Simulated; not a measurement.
The same path of AlClH2 (4 atoms, charge 0, multiplicity 1) was run 3 times with different band settings. Lost on the way: Al1–Cl2, Al1–H3. Made: Cl2–H3.

Level of theory: RKS PBE0-D4/def2-SVP.

Relaxed end points:

```xyz
4
Properties=species:S:1:pos:R:3
Al 0.460 0.000 0.121
Cl 0.819 0.000 2.196
H 1.715 0.000 -0.837
H -1.046 0.000 -0.356
```

```xyz
4
Properties=species:S:1:pos:R:3
Al -0.422 0.000 -1.024
Cl 1.369 0.000 1.259
H 2.500 0.000 0.640
H -1.500 0.000 0.249
```

Common settings: movable images 7; climbing image yes; optimiser quadratic models (default); force threshold 0.05 eV/Å; iteration limit 60; end points relaxed.

| run | spring | start path |
| --- | --- | --- |
| 1 | 5.0 eV/Å² | through a guess of the saddle point |
| 2 | 5.0 eV/Å² | straight line |
| 3 | 2.0 to 10.0 eV/Å², energy-weighted | through a guess of the saddle point |

(1) What does each run give, and how far can it be trusted?

## Answers

(1) Run 1: converged after 10 iterations, highest image 3.066 eV above the first end. Neighbouring images differ by up to 1.3 eV, so the band resolves the path poorly. A vibrational analysis at the climbing image gives one clearly imaginary mode, 817i cm⁻¹: a first-order saddle point.
Run 2: converged after 8 iterations, highest image 3.066 eV above the first end. Neighbouring images differ by up to 1.3 eV, so the band resolves the path poorly. Another band between the same ends (7 images) ends at a top of the same energy, where a vibrational analysis finds 1 clearly imaginary mode.
Run 3: converged after 10 iterations, highest image 3.066 eV above the first end. Neighbouring images differ by up to 2.0 eV, so the band resolves the path poorly. Another band between the same ends (7 images) ends at a top of the same energy, where a vibrational analysis finds 1 clearly imaginary mode.
The orbitals stay closed-shell, which can raise the energy where a bond breaks towards radicals; this wasn't checked here.

Wall-clock times: PBE0-D4/def2-SVP relaxation (2 runs, 4 atoms), 4.7 to 7.7 s each; PBE0-D4/def2-SVP vibrational analysis, 8.5 s; PBE0-D4/def2-SVP path search (3 runs, 4 atoms), 45 to 55 s each. They ran on one thread of Arm Neoverse V2. Launch command: `dft run input.yaml --threads 1 --pin off --max-ram 2048MiB --backend cpu --events-out ev --progress --plain --runs-dir out`. This isn't a like-for-like benchmark. The hosts were shared, and the program was a development build.
